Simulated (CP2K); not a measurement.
**PM3 run of C3H4F (SMILES C=[C]CF)**

What is the vertical electron affinity of C3H4F at PM3? 

The calculation is run with CP2K 2026.2.

**1. Starting point**

C3H4F has 8 atoms, charge 0, and is taken as a doublet. SMILES: `C=[C]CF`. Geometry: relaxed at GFN2-xTB.

Bond lengths: C1–C2 1.290 Å, C2–C3 1.449 Å, C3–F4 1.402 Å, C1–H5 1.080 Å, C1–H6 1.092 Å, C3–H7 1.096 Å, C3–H8 1.097 Å. Angles: C1–C2–C3 144.1°, C2–C3–F4 112.5°, C2–C1–H5 122.3°, C2–C1–H6 123.5°, C2–C3–H7 111.3°, C2–C3–H8 111.3°, F4–C3–H7 105.8°, F4–C3–H8 105.8°, H5–C1–H6 114.2°, H7–C3–H8 109.9°.

**2. Energy and gradient at PM3**

The input, job.inp:

```
&GLOBAL
 PROJECT_NAME job
 RUN_TYPE ENERGY_FORCE
 PRINT_LEVEL MEDIUM
&END GLOBAL
&FORCE_EVAL
 METHOD Quickstep
 &DFT
  MULTIPLICITY 2
  UNRESTRICTED_KOHN_SHAM T
  &QS
   METHOD PM3
   EPS_DEFAULT 1.0E-10
   &SE
    &COULOMB
     CUTOFF [angstrom] 50
     RC_RANGE [angstrom] 0
    &END COULOMB
    &EXCHANGE
     CUTOFF [angstrom] 50
     RC_RANGE [angstrom] 0
    &END EXCHANGE
   &END SE
  &END QS
  &POISSON
   PERIODIC NONE
   POISSON_SOLVER ANALYTIC
  &END POISSON
  &SCF
   SCF_GUESS ATOMIC
   EPS_SCF 1.0E-06
   MAX_SCF 40
   &OT
    MINIMIZER DIIS
    PRECONDITIONER FULL_SINGLE_INVERSE
   &END OT
   &OUTER_SCF
    EPS_SCF 1.0E-06
    MAX_SCF 5
   &END OUTER_SCF
  &END SCF
  &PRINT
   &MOMENTS
    PERIODIC F
    REFERENCE COM
    MAX_MOMENT 1
   &END MOMENTS
   &MO_CUBES
    NLUMO 1
    NHOMO -1
    WRITE_CUBE F
   &END MO_CUBES
   &HIRSHFELD OFF
   &END HIRSHFELD
  &END PRINT
 &END DFT
 &SUBSYS
  &CELL
   ABC 19.1 19.6 18.3
   PERIODIC NONE
  &END CELL
  &COORD
   C      8.429240    10.681760     9.325045
   C      9.268060     9.918460     8.710795
   C     10.005640     8.674420     8.798125
   F      9.757650     7.985300     9.993235
   H      8.083060    11.614700     8.905065
   H      8.012490    10.450970    10.307315
   H     11.087510     8.850820     8.774905
   H      9.721780     7.986540     7.992685
  &END COORD
 &END SUBSYS
 &PRINT
  &FORCES ON
  &END FORCES
 &END PRINT
&END FORCE_EVAL
```

Run with:

```console
$ OMP_NUM_THREADS=1 cp2k.psmp -i job.inp -o job.out
```

Standard output:

```text
CP2K| version string:                                       CP2K version 2026.2
[...]
 GLOBAL| Method name                                                        CP2K
[...]
 GLOBAL| Run type                                                   ENERGY_FORCE
[...]
                             - Atoms:                                          8
[...]
                             - Spherical basis functions:                     20
[...]
 Number of electrons:                                                         12
[...]
     1 OT DIIS     0.80E-01    0.0     0.16939045       -27.2254626138 -2.72E+01
[...]
    29 OT DIIS     0.80E-01    0.0     0.00000089       -31.4282336255 -8.83E-11
  *** SCF run converged in    29 steps ***
  Core-core repulsion energy [eV]:                           1319.23283754206773
  Core Hamiltonian energy [eV]:                             -1387.42365026475818
  Two-electron integral energy [eV]:                        -1574.02983278640068
  Electronic energy [eV]:                                   -2174.43856665795875
  Total energy [eV]:                                         -855.20572911589079
  Atomic reference energy [eV]:                               855.58825094348560
  Heat of formation [kcal/mol]:                                 8.82116360089611
[...]
 SE_DIPOLE| Moment [Debye]         -0.00223593      -0.58554643       0.64867493
 SE_DIPOLE| Derivative [a.u.]       0.00000000       0.00000000       0.00000000
 *** WARNING in qs_scf_post_se.F:140 :: Printing of MO cube files not ***
 *** implemented for Semi-Empirical method.                           ***
 ENERGY| Total FORCE_EVAL ( QS ) energy [hartree]            -31.428233625531693
 FORCES| Atomic forces [hartree/bohr]
 FORCES|   Atom     x               y               z               |f|
 FORCES|      1 -1.26653073E-02  1.21871727E-02  9.38996647E-03   1.99275854E-02
 FORCES|      2  9.79012695E-03 -1.56073281E-02 -8.03280503E-05   1.84239444E-02
 FORCES|      3 -5.38160021E-03 -1.94036412E-02  3.07207832E-02   3.67318586E-02
 FORCES|      4  5.88166136E-03  1.87212684E-02 -3.09949278E-02   3.66846750E-02
 FORCES|      5 -9.13277529E-04  3.99252517E-03 -3.05416784E-03   5.10903848E-03
 FORCES|      6  2.94165983E-04  1.01500205E-04 -9.31886564E-04   9.82470602E-04
 FORCES|      7  3.51583242E-03  1.27516775E-03 -1.40422398E-03   3.99486863E-03
 FORCES|      8 -5.21601629E-04 -1.26666501E-03 -3.64521546E-03   3.89411149E-03
 FORCES| Sum     4.09394740E-16  2.84494650E-16  8.18789481E-16
 FORCES| Total atomic force                                       9.58622696E-16
[...]
```

Run time: 1.7 s. Hardware: 1 thread of Intel Xeon Platinum 8488C (Sapphire Rapids), shared host; peak memory 0.19 GiB.

**3. The singlet anion at the same level**

The input, job.inp:

```
&GLOBAL
  PROJECT_NAME job
  RUN_TYPE ENERGY_FORCE
  PRINT_LEVEL MEDIUM
&END GLOBAL

&FORCE_EVAL
  METHOD QUICKSTEP
  &DFT
    CHARGE -1
    MULTIPLICITY 1
    ! Quickstep
    &QS
      METHOD PM3
      EPS_DEFAULT 1.0E-10
      &SE
        &COULOMB
          CUTOFF [angstrom] 50
          RC_RANGE [angstrom] 0
        &END COULOMB
        &EXCHANGE
          CUTOFF [angstrom] 50
          RC_RANGE [angstrom] 0
        &END EXCHANGE
      &END SE
    &END QS
    ! isolated system
    &POISSON
      PERIODIC NONE
      POISSON_SOLVER ANALYTIC
    &END POISSON
    ! SCF settings
    &SCF
      SCF_GUESS ATOMIC
      EPS_SCF 1.0E-06
      MAX_SCF 50
      &OT ON
        MINIMIZER DIIS
        PRECONDITIONER FULL_SINGLE_INVERSE
      &END OT
      &OUTER_SCF
        EPS_SCF 1.0E-06
        MAX_SCF 10
      &END OUTER_SCF
    &END SCF
    ! extra output
    &PRINT
      &MOMENTS
        PERIODIC F
        REFERENCE COM
        MAX_MOMENT 1
      &END MOMENTS
      &MO_CUBES
        NLUMO 3
        NHOMO -1
        WRITE_CUBE F
      &END MO_CUBES
      &HIRSHFELD OFF
      &END HIRSHFELD
    &END PRINT
  &END DFT
  ! structure
  &SUBSYS
    ! vacuum box
    &CELL
      ABC [angstrom] 19.1 19.6 18.3
      PERIODIC NONE
    &END CELL
    &COORD
      C      8.429240    10.681760     9.325045
      C      9.268060     9.918460     8.710795
      C     10.005640     8.674420     8.798125
      F      9.757650     7.985300     9.993235
      H      8.083060    11.614700     8.905065
      H      8.012490    10.450970    10.307315
      H     11.087510     8.850820     8.774905
      H      9.721780     7.986540     7.992685
    &END COORD
  &END SUBSYS
  &PRINT
    &FORCES ON
    &END FORCES
  &END PRINT
&END FORCE_EVAL
```

Run with:

```console
$ OMP_NUM_THREADS=1 cp2k.psmp job.inp > job.out
```

Standard output:

```text
CP2K| version string:                                       CP2K version 2026.2
[...]
 GLOBAL| Method name                                                        CP2K
[...]
 GLOBAL| Run type                                                   ENERGY_FORCE
[...]
                             - Atoms:                                          8
[...]
                             - Spherical basis functions:                     20
[...]
 Number of electrons:                                                         24
[...]
     1 OT DIIS     0.80E-01    0.0     0.30996975       -27.4554749679 -2.75E+01
[...]
    11 OT DIIS     0.80E-01    0.0     0.00000061       -31.4476246490 -9.39E-11
  *** SCF run converged in    11 steps ***
  Core-core repulsion energy [eV]:                           1319.23283754206773
  Core Hamiltonian energy [eV]:                             -1423.18714473821728
  Two-electron integral energy [eV]:                        -1503.55815700803510
  Electronic energy [eV]:                                   -2174.96622324223472
  Total energy [eV]:                                         -855.73338570016699
  Atomic reference energy [eV]:                               855.58825094348560
  Heat of formation [kcal/mol]:                                -3.34688726369462
[...]
 SE_DIPOLE| Moment [Debye]         -1.15074724       3.10811788      -1.42318640
 SE_DIPOLE| Derivative [a.u.]       0.00000000       0.00000000       0.00000000
 *** WARNING in qs_scf_post_se.F:140 :: Printing of MO cube files not ***
 *** implemented for Semi-Empirical method.                           ***
 ENERGY| Total FORCE_EVAL ( QS ) energy [hartree]            -31.447624649001487
 FORCES| Atomic forces [hartree/bohr]
 FORCES|   Atom     x               y               z               |f|
 FORCES|      1 -1.99443696E-03 -9.71292935E-03  1.49166669E-02   1.79116087E-02
 FORCES|      2  2.61241084E-02 -1.12918398E-02 -3.32834425E-02   4.37922622E-02
 FORCES|      3 -2.77092535E-02  2.16411189E-02  2.42372286E-02   4.27034426E-02
 FORCES|      4  7.82174942E-03 -7.16935148E-03 -5.75350627E-03   1.20698881E-02
 FORCES|      5 -2.84697551E-03  5.46608866E-03 -1.28786106E-03   6.29618780E-03
 FORCES|      6 -4.17495624E-03  3.63933836E-03  2.97133422E-03   6.28521045E-03
 FORCES|      7  3.35510158E-03 -5.89867772E-05  1.98152553E-04   3.36146553E-03
 FORCES|      8 -5.75337221E-04 -2.51343854E-03 -1.99857249E-03   3.26231179E-03
 FORCES| Sum    -2.08166817E-17  3.19189120E-16  3.33066907E-16
 FORCES| Total atomic force                                       4.61788472E-16
[...]
```

Wall time 1.2 s (1 thread of Intel Xeon Platinum 8488C (Sapphire Rapids), shared host); peak memory 0.19 GiB.

**4. Results**

At PM3:

```
                                                quantity          value
                             doublet C3H4F: total energy   -31.42823 Eh
                            doublet C3H4F: dipole moment         0.87 D
doublet C3H4F: heat of formation at this unrelaxed shape   8.8 kcal/mol
                 doublet C3H4F: largest force on an atom     1.889 eV/Å
                             singlet anion: total energy   -31.44762 Eh
singlet anion: heat of formation at this unrelaxed shape  -3.3 kcal/mol
                 singlet anion: largest force on an atom     2.252 eV/Å
       vertical electron affinity (to the singlet anion)       0.528 eV
```

At fixed nuclei the extra electron is bound by 0.53 eV (12.2 kcal/mol). The largest force (doublet C3H4F) is 1.89 eV/Å: the shape isn't a stationary point for this species at this level. A minimal valence basis can't be trusted even for the sign of an electron affinity.
